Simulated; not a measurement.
**CH2BN (SMILES [H]B([H])C#N) at 6 levels**

Wanted: a comparison of 6 runs (UHF/STO-3G, UPBE/STO-3G, UMP2/STO-3G, CCSDT(Q)/STO-3G, CCSD/STO-3G, FCI/STO-3G) of CH2BN. 

The results are computed with an electronic-structure code.

78 further runs of the same task are left out: 10 that didn't finish, 68 set aside as unsound or not needed.

### Step 1. The system as given

CH2BN has 5 atoms, charge 0, and is taken as a singlet. SMILES: `[H]B([H])C#N`. The N5–C4 distance was set to 1.724 Å, away from the relaxed value.

Bond lengths: B1–C4 1.511 Å, C4–N5 1.724 Å, B1–H2 1.166 Å, B1–H3 1.166 Å. Angles: B1–C4–N5 180.0°, H2–B1–C4 118.9°, H3–B1–C4 118.9°, H2–B1–H3 122.2°.

### Step 2. A single-point energy at UHF/STO-3G (run 1)

The input, in.yaml:

```yaml
crystal:
  periodic: [false, false, false]
  atoms:
    - symbol: B
      position_ang: [0.590246, 1.025745, 0.016375]
    - symbol: H
      position_ang: [1.755366, 1.004175, 0.066195]
    - symbol: H
      position_ang: [-0.011764, 2.024185, -0.019095]
    - symbol: C
      position_ang: [-0.164164, -0.283425, -0.004175]
    - symbol: N
      position_ang: [-1.023660, -1.777940, -0.027800]
basis:
  gaussian: {orbitals: STO-3G}
magnetization: {spin_polarized: true}
hamiltonian: {xc: hf}
accuracy: high
```

On the command line:

```bash
$ dft run in.yaml --threads 1 --pin off --max-ram 2610MiB --events-out events.jsonl --progress --plain --runs-dir runs
```

What it wrote:

```text
Warning: RAYON_NUM_THREADS=1 ignored (pool sized by the plan → 1); use --threads N
Functional definition: HF
  name "HF"
  exchange = exact_x
  correlation = 0
288 factors; integrals over basis functions are off by at most 1.7e-8 eV
mean field evaluation 1: about -3154.1053 eV, gradient 4.1e1 eV
mean field evaluation 2: about -3154.1110 eV, gradient 4.1e1 eV
mean field evaluation 4: about -3163.0610 eV, gradient 1.7e1 eV
mean field evaluation 8: about -3166.6847 eV, gradient 1.9e0 eV
mean field evaluation 16: about -3166.7129 eV, gradient 2.6e-8 eV
mean field evaluation 32: about -3168.7314 eV, gradient 2.2e-8 eV
mean field evaluation 64: about -3163.8246 eV, gradient 1.9e1 eV
mean field evaluation 96: about -3170.6950 eV, gradient 3.5e0 eV
mean field evaluation 128: about -3166.3107 eV, gradient 4.7e0 eV
mean field evaluation 160: about -3166.7129 eV, gradient 3.9e-6 eV
mean field -3171.11793115 eV, -116.5364345090 hartree, gradient 1.9e-8 eV, S^2 2.124661; 6 other end points of the search recorded, 0 dependent functions left out
reference -3171.11793115 eV, -116.5364345090 hartree; 10, 10 occupied and 7, 7 virtual orbitals, 288 factors
Total energy: -3171.11793115 eV, -116.5364345090 hartree
```

Run time: 0.22 s. Hardware: 1 thread of Arm Neoverse V2, shared host.

### Step 3. The energy at UPBE/STO-3G (run 2)

The input, run.yaml:

```yaml
crystal:
  periodic: [false, false, false]
  atoms:
    - {symbol: B, position_ang: [0.590246, 1.025745, 0.016375]}
    - {symbol: H, position_ang: [1.755366, 1.004175, 0.066195]}
    - {symbol: H, position_ang: [-0.011764, 2.024185, -0.019095]}
    - {symbol: C, position_ang: [-0.164164, -0.283425, -0.004175]}
    - {symbol: "N", position_ang: [-1.023660, -1.777940, -0.027800]}
basis:
  gaussian:
    orbitals: STO-3G
magnetization:
  spin_polarized: true
hamiltonian:
  xc: {name: PBE}
accuracy: high
```

On the command line:

```bash
$ dft run run.yaml --threads 1 --pin off --max-ram 2610MiB --events-out events.jsonl --progress --plain --runs-dir runs
```

What it wrote:

```text
Warning: RAYON_NUM_THREADS=1 ignored (pool sized by the plan → 1); use --threads N
Functional definition: PBE
  name "PBE"
  parameter kappa = 0.804
  parameter beta = 0.06672455060314922
  exchange = pbe_x(kappa = kappa, mu = beta*pi^2/3)
  correlation = pbe_c(beta = beta)
288 factors; integrals over basis functions are off by at most 1.7e-8 eV
mean field evaluation 1: about -3182.6440 eV, gradient 1.7e1 eV
mean field evaluation 2: about -3127.7463 eV, gradient 7.1e1 eV
mean field evaluation 4: about -3163.8553 eV, gradient 5.4e1 eV
mean field evaluation 8: about -3183.9264 eV, gradient 6.6e-4 eV
mean field evaluation 16: about -3183.9429 eV, gradient 2.9e-1 eV
mean field evaluation 32: about -3183.9473 eV, gradient 8.2e-2 eV
mean field evaluation 64: about -3180.5894 eV, gradient 3.3e0 eV
mean field evaluation 96: about -3184.0743 eV, gradient 5.5e-1 eV
mean field -3184.08456755 eV, -117.0129496076 hartree, gradient 2.8e-8 eV, S^2 0.804630; 9 other end points of the search recorded, 0 dependent functions left out
reference -3184.08456921 eV, -117.0129496684 hartree; 10, 10 occupied and 7, 7 virtual orbitals, 288 factors
Total energy: -3184.08456921 eV, -117.0129496684 hartree
```

It took 6.6 s on 1 thread of Arm Neoverse V2, shared host; peak memory 0.12 GiB.

Runs 3 to 4 aren't shown in full; the table further down has their settings and results.

### Step 4. A single-point energy at CCSD/STO-3G (run 5)

The input, molecule.yaml:

```yaml
crystal:
  periodic: [false, false, false]
  atoms:
    - symbol: B
      position_ang: [0.590246, 1.025745, 0.016375]
    - symbol: H
      position_ang: [1.755366, 1.004175, 0.066195]
    - symbol: H
      position_ang: [-0.011764, 2.024185, -0.019095]
    - symbol: C
      position_ang: [-0.164164, -0.283425, -0.004175]
    - symbol: "N"
      position_ang: [-1.023660, -1.777940, -0.027800]
basis:
  gaussian:
    orbitals: STO-3G
correlation:
  method: ccsd
  frozen_orbitals: {B: 1, C: 1, H: 0, "N": 1}
accuracy: high
scf:
  omitted_lower_state_checks: [cluster_reference, increment]
```

On the command line:

```bash
$ dft run molecule.yaml --threads 1 --pin off --max-ram 2610MiB --events-out events.jsonl --progress --plain --runs-dir runs
```

What it wrote, shortened:

```text
Warning: RAYON_NUM_THREADS=1 ignored (pool sized by the plan → 1); use --threads N
Functional definition: HF
  name "HF"
[...]
288 factors; integrals over basis functions are off by at most 1.7e-8 eV
[...]
mean field -3166.71288226 eV, -116.3745519481 hartree, gradient 3.1e-8 eV, S^2 0.000000; 6 other end points of the search recorded, 0 dependent functions left out; unrestricted orbitals would lower it
3 core orbitals not correlated: weight in the atoms' cores, before any rotation towards them, 1.000 or more for the frozen orbitals, at most 0.000 for the correlated occupied ones
reference -3166.71288226 eV, -116.3745519481 hartree; 7, 7 occupied and 7, 7 virtual orbitals, 288 factors
second order -3.91551483 eV of doubles, -0.00000000 eV of singles
cycle   1  -4.44395621 eV  change   -5.3e-1 eV  update   1.8e-1
[...]
cycle  35  -7.57586963 eV  change   5.9e-10 eV  update  3.2e-10
Total energy: -3174.28875189 eV, -116.6529600218 hartree
Checks for a lower state left out: cluster_reference, increment
```

Run time: 0.2 s. Hardware: 1 thread of Arm Neoverse V2, shared host.

### Step 5. A single-point energy at FCI/STO-3G (run 6)

The input, in.yaml:

```yaml
crystal:
  periodic: [false, false, false]
  atoms:
    - {symbol: B, position_ang: [0.590246, 1.025745, 0.016375]}
    - {symbol: H, position_ang: [1.755366, 1.004175, 0.066195]}
    - {symbol: H, position_ang: [-0.011764, 2.024185, -0.019095]}
    - {symbol: C, position_ang: [-0.164164, -0.283425, -0.004175]}
    - {symbol: "N", position_ang: [-1.023660, -1.777940, -0.027800]}
basis:
  gaussian:
    orbitals: STO-3G
correlation:
  method: fci
  frozen_orbitals: {B: 1, C: 1, H: 0, "N": 1}
accuracy: high
```

On the command line:

```bash
$ dft run in.yaml --threads 1 --pin off --max-ram 2610MiB --events-out events.jsonl --progress --plain --runs-dir runs
```

What it wrote, shortened:

```text
Warning: RAYON_NUM_THREADS=1 ignored (pool sized by the plan → 1); use --threads N
Functional definition: HF
  name "HF"
[...]
288 factors; integrals over basis functions are off by at most 1.7e-8 eV
[...]
mean field -3166.71288226 eV, -116.3745519481 hartree, gradient 3.1e-8 eV, S^2 0.000000; 6 other end points of the search recorded, 0 dependent functions left out; unrestricted orbitals would lower it
unrestricted determinant -3168.73138749 eV, -116.4487306470 hartree, S^2 1.5996
3 core orbitals not correlated: weight in the atoms' cores, before any rotation towards them, 1.000 or more for the frozen orbitals, at most 0.000 for the correlated occupied ones
reference -3166.71288226 eV, -116.3745519481 hartree; 7, 7 occupied and 7, 7 virtual orbitals, 288 factors
state -3174.93635976 eV, -116.6767591721 hartree
Total energy: -3174.93635976 eV, -116.6767591721 hartree
```

It took 80 s on 1 thread of Arm Neoverse V2, shared host; peak memory 1.2 GiB.

### Step 6. The series

| run | level | frozen core orbitals | energy (Eh) | wall time |
| --- | --- | --- | --- | --- |
| 1 | UHF/STO-3G | – | -116.536435 | 0.22 s |
| 2 | UPBE/STO-3G | – | -117.012950 | 6.6 s |
| 3 | UMP2/STO-3G | 3 | -116.602051 | 0.24 s |
| 4 | CCSDT(Q)/STO-3G | 3 | -116.686193 | 0.5 s |
| 5 | CCSD/STO-3G | 3 | -116.652960 | 0.2 s |
| 6 | FCI/STO-3G | 3 | -116.676759 | 80 s |

### Step 7. Summary of results

| quantity | value |
| --- | --- |
| run 6: total energy | -116.67676 Eh |
| run 6: correlation energy (3 core orbitals frozen) | -302.2 mEh |

What this shows: Against full CI in this basis: UHF +140.3 mEh; UMP2 +74.7 mEh; CCSDT(Q) -9.4 mEh; CCSD +23.8 mEh. In run 5 the T1 diagnostic is large, so a single reference may not serve. In runs 4, 5 the log says that unrestricted orbitals would lower the reference, so the values rest on an unstable closed-shell determinant (other closed-shell runs at this shape may share the fault). In runs 1, 2, 3, 4, 5, 6 the basis is minimal, so the values are rough. Spin contamination of the reference: run 1 ⟨S²⟩ = 2.12, run 3 ⟨S²⟩ = 2.12, run 2 ⟨S²⟩ = 0.80. Where it is this large, the reference is a mixture of spin states, and values that rest on it are in doubt. All runs together took 88 s, the longest 80 s.
